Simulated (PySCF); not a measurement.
## acetoacetaldehyde (CC(=O)CC=O, C$_{4}$H$_{6}$O$_{2}$)

Cartesian coordinates in Å; atom numbers follow the order of the lines, from 1:
```xyz
12

C     1.397    0.462    0.542
C     0.684   -0.239   -0.572
O     1.091   -0.334   -1.697
C    -0.674   -0.821   -0.160
C    -1.644    0.329   -0.184
O    -1.747    1.142    0.691
H     1.769   -0.278    1.250
H     2.234    1.036    0.156
H     0.702    1.113    1.071
H    -0.970   -1.593   -0.867
H    -0.597   -1.212    0.854
H    -2.244    0.395   -1.108
```

Computed with GIAO KT3/STO-3G magnetisability, rotational g tensor and spin-rotation constants, non-relativistic, gas phase (PySCF). Geometry: GFN2-xTB.

(1) Give the nuclear spin-rotation constants along the inertial axes (H = +C I·J) beside the isotropic shieldings.

Answers

(1) Rotational constants 6.2498, 2.6457, 2.1769 GHz. A star marks the isotopologue with that one atom substituted, in its own axes.
| atom | isotope | Caa (kHz) | Cbb (kHz) | Ccc (kHz) | mean (kHz) | σ (ppm) |
| --- | --- | --- | --- | --- | --- | --- |
| H7 | 1H | -0.680 | -0.234 | -0.009 | -0.308 | 31.1 |
| H8 | 1H | -0.332 | -0.225 | -0.131 | -0.229 | 31.0 |
| H9 | 1H | -0.056 | -0.202 | -0.239 | -0.166 | 30.7 |
| H10 | 1H | -0.595 | 0.087 | -0.219 | -0.242 | 29.0 |
| H11 | 1H | -0.591 | -0.193 | -0.005 | -0.263 | 29.2 |
| H12 | 1H | -0.473 | 0.140 | -0.098 | -0.143 | 23.9 |
| C1 | 13C* | 0.548 | 0.180 | 0.163 | 0.297 | 207.3 |
| C2 | 13C* | 1.395 | 0.755 | 0.345 | 0.832 | 111.4 |
| O3 | 17O* | -3.466 | -1.627 | -0.452 | -1.849 | -173.7 |
| C4 | 13C* | 0.665 | 0.355 | 0.205 | 0.409 | 184.8 |
| C5 | 13C* | 1.330 | 0.607 | 0.483 | 0.807 | 111.3 |
| O6 | 17O* | -2.519 | -2.021 | -0.447 | -1.662 | -173.1 |

For the geometry as given, no vibrational averaging.

A run of the PySCF calculation behind this (12 atoms in its input) took 8.1 s (wall time) on one thread of Arm Neoverse N1, with a peak memory of 0.45 GiB. The host was shared, so the time is rough.
